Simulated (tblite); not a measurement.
Species: C₅H₆F (doublet state).
Atom-mapped SMILES: `[CH3:1][C@H:2]([F:3])[C:4]1=[C:5][CH2:6]1` (hydrogens: H7, H8, H9 on C1; H10 on C2; H11, H12 on C6)
Bond orders are those of one Lewis drawing.

Computed with GFN2-xTB (tblite), gas phase: L-BFGS steps from a force-field or distance-geometry start until the largest atomic force falls under 0.01 eV/Å.

Step 76: E = -497.9697 eV
```
atom  x, y, z in Å  |  force x, y, z in eV/Å
C1     -1.4859   -0.7793    0.6655    0.019  -0.022  -0.078
C2     -0.6704    0.4092    0.1657   -0.041  -0.045   0.011
F3     -1.0970    0.7414   -1.1174    0.026  -0.013   0.065
C4      0.7637    0.1068    0.1185    0.118   0.005  -0.047
C5      1.9043   -0.4214    0.3977   -0.110   0.091  -0.121
C6      2.0099    0.4317   -0.8133    0.033   0.042   0.029
H7     -2.5431   -0.5834    0.5105   -0.038   0.040   0.055
H8     -1.2134   -1.6672    0.1011    0.003  -0.054   0.029
H9     -1.2923   -0.9461    1.7210    0.017   0.000  -0.034
H10    -0.8681    1.3002    0.7815    0.023   0.044  -0.037
H11     2.4365    1.4299   -0.7583   -0.039  -0.114   0.010
H12     2.0571   -0.0227   -1.7985   -0.011   0.025   0.119
```

Step 77: E = -497.9713 eV
```
atom  x, y, z in Å  |  force x, y, z in eV/Å
C1     -1.4880   -0.7776    0.6704    0.066   0.034  -0.145
C2     -0.6720    0.4036    0.1549   -0.062  -0.046   0.006
F3     -1.1053    0.7275   -1.1285    0.042  -0.018   0.077
C4      0.7615    0.0993    0.1080   -0.015   0.053  -0.069
C5      1.9001   -0.4288    0.3870   -0.011  -0.051   0.032
C6      2.0155    0.4360   -0.8083    0.027   0.114   0.001
H7     -2.5436   -0.5787    0.5363   -0.161   0.095   0.032
H8     -1.2361   -1.6655    0.1030    0.056  -0.153  -0.024
H9     -1.2765   -0.9412    1.7182    0.052  -0.036   0.111
H10    -0.8665    1.2973    0.7664    0.026   0.077  -0.037
H11     2.4405    1.4314   -0.7382   -0.009  -0.037   0.018
H12     2.0715   -0.0041   -1.7953   -0.010  -0.031  -0.003
```

Question: Estimate the geometry and energy of step 78. (The exact step hangs on the optimiser's Hessian estimate; all steps are aligned on step 77, rigid shifts and turns removed.)

Answer: E = -497.9737 eV, largest force 0.156 eV/Å
```
atom  x, y, z in Å  |  force x, y, z in eV/Å
C1     -1.4934   -0.7737    0.6833    0.056   0.015  -0.127
C2     -0.6708    0.3912    0.1417   -0.067  -0.046   0.018
F3     -1.1132    0.6989   -1.1433    0.050  -0.017   0.088
C4      0.7600    0.0764    0.0888   -0.040   0.082  -0.090
C5      1.8939   -0.4685    0.3525    0.028  -0.024  -0.018
C6      2.0219    0.4484   -0.8049    0.031   0.099   0.015
H7     -2.5487   -0.5717    0.5426   -0.124   0.088   0.034
H8     -1.2451   -1.6760    0.1356    0.045  -0.128   0.008
H9     -1.2854   -0.9131    1.7369    0.046  -0.036   0.054
H10    -0.8521    1.2961    0.7414    0.024   0.074  -0.054
H11     2.4496    1.4405   -0.6895   -0.031  -0.094   0.019
H12     2.0843    0.0506   -1.8111   -0.018  -0.013   0.054
```

The energy changes by -0.0024 eV. The first-order estimate −F·Δx gives -0.0026 eV and the mean of the old and new forces, exact on a quadratic surface, -0.0022 eV. The step makes an angle of 87° with the force vector and moves no atom by more than 0.058 Å.

What follows is the cost of the whole relaxation. On one thread, Arm Neoverse V2 (aarch64), on a shared host, this took 0.33 s wall.
